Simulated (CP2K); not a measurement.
# CH5Al (AlH2Me): a first try and a second

Wanted: energy and forces of CH5Al (AlH2Me), GFN1-xTB.

The calculation is run with CP2K 2026.2.

## 1. The molecule

CH5Al has 7 atoms, charge 0, and is taken as a singlet. SMILES: `[H][Al]([H])[CH3]`. Geometry: a GFN2-xTB relaxation, a rough one for these elements and not checked as a minimum.

Bond lengths: Al1–C4 1.985 Å, Al1–H2 1.551 Å, Al1–H3 1.551 Å, C4–H5 1.097 Å, C4–H6 1.098 Å, C4–H7 1.098 Å. Angles: Al1–C4–H5 113.2°, Al1–C4–H6 112.2°, Al1–C4–H7 112.2°, H2–Al1–C4 123.8°, H3–Al1–C4 123.7°, H5–C4–H6 106.1°, H5–C4–H7 105.9°, H6–C4–H7 106.7°, H2–Al1–H3 112.5°.

## 2. First attempt

The input, run.inp:

```
&GLOBAL
    PROJECT_NAME run
    RUN_TYPE OPT
    PRINT_LEVEL MEDIUM
&END GLOBAL

&FORCE_EVAL
    METHOD Quickstep
    &DFT
        CHARGE 0
        MULTIPLICITY 1
        &QS
            METHOD XTB
            EPS_DEFAULT 1.0E-10
            &XTB
                GFN_TYPE 1
                CHECK_ATOMIC_CHARGES F
            &END XTB
        &END QS
        ! isolated system
        &POISSON
            PERIODIC NONE
            POISSON_SOLVER ANALYTIC
        &END POISSON
        &SCF
            SCF_GUESS ATOMIC
            EPS_SCF 1.0E-07
            MAX_SCF 40
            &OT ON
                MINIMIZER CG
                PRECONDITIONER FULL_SINGLE_INVERSE
            &END OT
            &OUTER_SCF
                EPS_SCF 1.0E-07
                MAX_SCF 10
            &END OUTER_SCF
        &END SCF
        ! extra output
        &PRINT
            &MOMENTS
                PERIODIC F
                REFERENCE COM
                MAX_MOMENT 1
            &END MOMENTS
            &MO_CUBES
                NLUMO 3
                NHOMO -1
                WRITE_CUBE F
            &END MO_CUBES
            &HIRSHFELD OFF
            &END HIRSHFELD
        &END PRINT
    &END DFT
    &SUBSYS
        &CELL
            ABC [angstrom] 13.5 13.9 11.6
            PERIODIC NONE
        &END CELL
        &COORD
            Al     0.532240     0.925980    -0.002840
            H      2.079610     1.030730     0.039470
            H     -0.157080     2.315610    -0.032820
            C     -0.456800    -0.794540    -0.002750
            H     -0.578610    -1.223840    -1.005100
            H     -1.469240    -0.690290     0.408830
            H      0.049890    -1.563640     0.595200
        &END COORD
        &TOPOLOGY
            &CENTER_COORDINATES
            &END CENTER_COORDINATES
        &END TOPOLOGY
    &END SUBSYS
    &PRINT
        &FORCES ON
        &END FORCES
    &END PRINT
&END FORCE_EVAL
```

The run is started by

```bash
$ OMP_NUM_THREADS=1 cp2k.psmp run.inp > run.out
```

Output:

```text
*******************************************************************************
 *   ___                                                                       *
 *  /   \                                                                      *
 * [ABORT]                                                                     *
 *  \___/                    invalid value for enumeration:OPT                 *
 *    |                                                                        *
 *  O/|                                                                        *
 * /| |                                                                        *
 * / \                                     input/input_enumeration_types.F:215 *
 *******************************************************************************

 ===== Routine Calling Stack =====

            4 val_create_parsing
            3 section_vals_parse
            2 section_vals_parse
            1 read_input
```

Wall time 1.1 s (1 thread of Intel Xeon Platinum 8488C (Sapphire Rapids), shared host); peak memory 0.16 GiB.

## 3. What went wrong

The input was rejected.

The log says `\___/                    invalid value for enumeration:OPT`. The fault: unknown run type. 

## 4. Second attempt

The input, mol.inp:

```
&GLOBAL
  PROJECT_NAME mol
  RUN_TYPE ENERGY_FORCE
  PRINT_LEVEL MEDIUM
&END GLOBAL

&FORCE_EVAL
  METHOD QUICKSTEP
  &DFT
    &QS
      METHOD XTB
      EPS_DEFAULT 1.0E-08
      &XTB
        GFN_TYPE 1
        CHECK_ATOMIC_CHARGES F
      &END XTB
    &END QS
    &POISSON
      PERIODIC NONE
      POISSON_SOLVER ANALYTIC
    &END POISSON
    &SCF
      SCF_GUESS ATOMIC
      EPS_SCF 1.0E-07
      MAX_SCF 25
      &OT
        MINIMIZER CG
        PRECONDITIONER FULL_SINGLE_INVERSE
        STEPSIZE 0.5
      &END OT
      &OUTER_SCF
        EPS_SCF 1.0E-07
        MAX_SCF 2
      &END OUTER_SCF
    &END SCF
    &PRINT
      &MOMENTS
        PERIODIC F
        REFERENCE COM
        MAX_MOMENT 1
      &END MOMENTS
      &MO_CUBES
        NLUMO 3
        NHOMO -1
        WRITE_CUBE F
      &END MO_CUBES
      &HIRSHFELD OFF
      &END HIRSHFELD
    &END PRINT
  &END DFT
  &SUBSYS
    &CELL
      ABC 13.5 13.9 11.6
      PERIODIC NONE
    &END CELL
    &COORD
      Al     0.532240     0.925980    -0.002840
      H      2.079610     1.030730     0.039470
      H     -0.157080     2.315610    -0.032820
      C     -0.456800    -0.794540    -0.002750
      H     -0.578610    -1.223840    -1.005100
      H     -1.469240    -0.690290     0.408830
      H      0.049890    -1.563640     0.595200
    &END COORD
    &TOPOLOGY
      &CENTER_COORDINATES
      &END CENTER_COORDINATES
    &END TOPOLOGY
  &END SUBSYS
  &PRINT
    &FORCES ON
    &END FORCES
  &END PRINT
&END FORCE_EVAL
```

The run is started by

```bash
$ OMP_NUM_THREADS=1 cp2k.psmp -i mol.inp -o mol.out
```

Output:

```text
CP2K| version string:                                       CP2K version 2026.2
[...]
 GLOBAL| Method name                                                        CP2K
[...]
 GLOBAL| Run type                                                   ENERGY_FORCE
[...]
                             - Atoms:                                          7
[...]
                             - Spherical basis functions:                     23
[...]
 Number of electrons:                                                         12
[...]
     1 OT CG       0.50E+00    0.0     0.03710423        -6.0545083775 -6.05E+00
[...]
    12 OT CG       0.20E+00    0.0     0.00000003        -6.0646430160 -1.75E-13
  *** SCF run converged in    12 steps ***
[...]
 TB_DIPOLE| Moment [Debye]         -0.37598043      -0.65949345      -0.01592931
 TB_DIPOLE| Derivative [a.u.]       0.00000000       0.00000000       0.00000000
[...]
 ENERGY| Total FORCE_EVAL ( QS ) energy [hartree]             -6.064643016002849
 FORCES| Atomic forces [hartree/bohr]
 FORCES|   Atom     x               y               z               |f|
 FORCES|      1 -1.05605810E-03 -1.88012712E-03 -1.52143464E-04   2.16177805E-03
 FORCES|      2  2.05175416E-03 -2.17902049E-03 -8.81297477E-05   2.99425989E-03
 FORCES|      3 -2.84015138E-03  6.57877821E-04 -2.43465464E-04   2.92549799E-03
 FORCES|      4  1.62654160E-03  2.77758866E-03  6.05369225E-04   3.27522644E-03
 FORCES|      5  5.26951678E-04  8.60197638E-04 -7.57303087E-04   1.26139844E-03
 FORCES|      6 -3.01507286E-04 -1.68998825E-04  2.97551512E-04   4.56074718E-04
 FORCES|      7 -7.53068157E-06 -6.75176875E-05  3.38121027E-04   3.44878497E-04
 FORCES| Sum    -6.16275761E-17 -7.34140396E-17  6.41847686E-17
 FORCES| Total atomic force                                       1.15357115E-16
[...]
```

It took 1.3 s on 1 thread of Intel Xeon Platinum 8488C (Sapphire Rapids), shared host; peak memory 0.2 GiB.

## 5. What came out

Level: GFN1-xTB.

```
                                 quantity         value
                             total energy   -6.06464 Eh
dipole moment (from atomic charges alone)        0.76 D
                              HOMO energy     -11.60 eV
                        dispersion energy  -3.20 kJ/mol
                 largest force on an atom    0.168 eV/Å
```
